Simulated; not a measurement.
# BH3P2: active-space calculation

The task is an active-space calculation, for BH3P2. SMILES: B1PP1.

All numbers are computed with an electronic-structure code, driven from Python. Level of theory: SC-NEVPT2/6-31G*.

### Step 1. Starting point

Bond lengths: B1–P2 2.003 Å, B1–P3 1.943 Å, P2–P3 2.042 Å, B1–H4 1.145 Å, P2–H5 1.467 Å, P3–H6 1.450 Å. Angles: B1–P2–P3 57.4°, B1–P2–H5 91.2°, P3–P2–H5 95.3°, P2–B1–P3 62.3°, P2–B1–H4 145.6°, P3–B1–H4 151.8°, B1–P3–P2 60.3°, B1–P3–H6 95.8°, P2–P3–H6 94.8°.

The script holds or builds the structure itself.

### Step 2. Script

Input file bh3p2_cas.py:

```python
'''Active-space calculation on BH3P2.'''

import warnings

import dft as az

GEOMETRY = '''
B    -0.73510   -0.44550   -0.39670
P     0.70930    0.93950   -0.48160
P     0.48470   -0.31990    1.11040
H    -1.66390   -0.87510   -0.91050
H     1.57490    0.03570   -1.24800
H    -0.32790    0.60130    1.88030
'''

warnings.simplefilter('ignore', az.DeckWarning)

system = az.Crystal.molecule()
for line in GEOMETRY.strip().splitlines():
    symbol, *xyz = line.split()
    system = system.atom(symbol, [float(v) for v in xyz])

calc = (
    system.calculation()
    .basis(gaussian='6-31G*')  # the orbital basis, by name
    .correlation(active_electrons=4, active_orbitals=4)
)
for method in ['sc_nevpt2']:
    report = (calc if method is None else calc.correlation(method)).run(threads=1, pin='off').report
    space = report['configurations']
    state = space['states'][0]
    print(method or 'casscf', f'total {report["free_energy_ev"] / 27.211386246:.6f} Ha, active-space state {state["energy"]["hartree"]:.6f} Ha, mean field {report["reference_energy_ev"] / 27.211386246:.6f} Ha')
    print('  determinants', state['n_determinants'], ' natural occupations', [round(n, 3) for n in space['natural_occupations']])
```

### Step 3. The run

On the command line:

```console
> python bh3p2_cas.py
```

The log of the run:

```text
RunWarning: the results are in doubt because another end's mean lies 0.105 eV lower, and its corrected mean 0.038 eV higher
sc_nevpt2 total -708.082725 Ha, active-space state -707.830813 Ha, mean field -707.802800 Ha
  determinants 36  natural occupations [1.979, 1.963, 0.039, 0.02]
```

(Warnings from the package without file and line.)

Wall time 3.5 s (1 thread of Intel Xeon 6975P-C (Granite Rapids), shared host); peak memory 0.18 GiB.

### Step 4. Size and end state of the run

The report of the run holds:

```tsv
item	value
SCF cycles in all	12
orbitals	59
total energy (eV)	-19267.91252
```

### Step 5. Outcome

```
           quantity                      value
       total energy             -19267.9125 eV
natural occupations  1.979, 1.963, 0.039, 0.02
```

**Reading.** The natural occupations stay near whole numbers, so one determinant describes the state well. What to keep in mind:
- The geometry is a force-field or estimated start, not a minimum of this method, and the basis set is short of its limit. The active space starts as a window about the frontier orbitals and is then optimised, not chosen by chemistry.
- A lower CASSCF solution was found and passed over, so the printed active-space state isn't the lowest.
